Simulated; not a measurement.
Cost and result for the atomization energy of `C=C(C)F` (9 atoms, 8 bonds).

```xyz
9

C     0.633    1.215    0.337
C    -0.271    0.252    0.306
C    -0.246   -1.020   -0.451
F    -1.394    0.377    1.040
H     0.483    2.099    0.942
H     1.538    1.125   -0.247
H    -0.308   -1.870    0.233
H    -1.105   -1.077   -1.125
H     0.670   -1.101   -1.036
```

Total charge 0; spin multiplicity 1. Geometry: relaxed with PBE0-D4/def2-TZVP. Program: an electronic-structure code. All runs use 4 threads of an Arm Neoverse V1 on a shared host. Times are those of one run each, without the atoms' runs, and a repeat can differ threefold. Electronic energies, without spin–orbit coupling; frozen cores. CCSD(T)/CBS adds CCSD(T) − MP2 in def2-TZVPP to the MP2 limit, and its time is that of the two runs behind it. T1 = 0.011. HSE06 is the plane-wave form, built on full-range PBE exchange.

CCSD(T)/CBS is a level of theory with its own doubt, some kJ/mol a heavy atom from the limit and from the frozen cores, so smaller differences don't rank the functionals.

```csv
level,functions,atomization (kJ/mol),difference from CCSD(T)/CBS,per bond
CCSD(T)/def2-TZVPP,194,3568.2,-82.3,-10.3
CCSD(T)/def2-SVP,81,3506.3,-144.2,-18.0
BHLYP-D4/def2-TZVPP,194,3546.7,-103.8,-13.0
r2SCAN-D4/def2-TZVPP (with forces),194,3670.9,20.4,2.6
B97M-V/def2-TZVPP,194,3664.5,14.0,1.8
r2SCANh-D4/def2-TZVPP,194,3647.3,-3.2,-0.4
ωB97M-V/def2-TZVPP (with forces),194,3665.8,15.3,1.9
HSE06-D4/def2-TZVPP,194,3686.1,35.6,4.5
PBE-QIDH/def2-TZVPP,194,3644.7,-5.8,-0.7
PBE-D4/def2-TZVPP (with forces),194,3757.1,106.6,13.3
MP2/def2-QZVPP,378,3678.7,28.2,3.5
CCSD(T)/CBS(def2),–,3650.5,0.0,0.0
CAM-B3LYP-D4/def2-TZVPP,194,3677.8,27.3,3.4
```

(1) Order the runs by time, with rough figures. (Best estimate.)

Results:

(1) The program gave: PBE-D4/def2-TZVPP (with forces) 1.3 s; BHLYP-D4/def2-TZVPP 1.4 s; HSE06-D4/def2-TZVPP 1.6 s; CCSD(T)/def2-SVP 1.6 s; CAM-B3LYP-D4/def2-TZVPP 1.6 s; PBE-QIDH/def2-TZVPP 2.4 s; r2SCAN-D4/def2-TZVPP (with forces) 2.5 s; r2SCANh-D4/def2-TZVPP 2.5 s; B97M-V/def2-TZVPP 4.1 s; ωB97M-V/def2-TZVPP (with forces) 5.5 s; MP2/def2-QZVPP 9.5 s; CCSD(T)/def2-TZVPP 37 s; CCSD(T)/CBS(def2) 46 s.

Leaving LDA and LC-ωPBE aside and taking each functional with its dispersion term where it has one, the values spread over 210.4 kJ/mol, from BHLYP-D4 to PBE-D4. LDA lies +460.6 kJ/mol from PBE without D4, its usual overbinding. From PBE to PBE0 (25 % exact exchange), in def2-TZVPP and without D4, the atomization energy moves by −71.9 kJ/mol: exact exchange takes away binding that semilocal exchange gives to molecules. In def2-TZVPP, CCSD(T) changes the Hartree–Fock value by +855.9 kJ/mol (the triples alone add +52.9 kJ/mol) and MP2 changes it by +917.9 kJ/mol; breaking electron pairs costs correlation energy, which Hartree–Fock lacks.
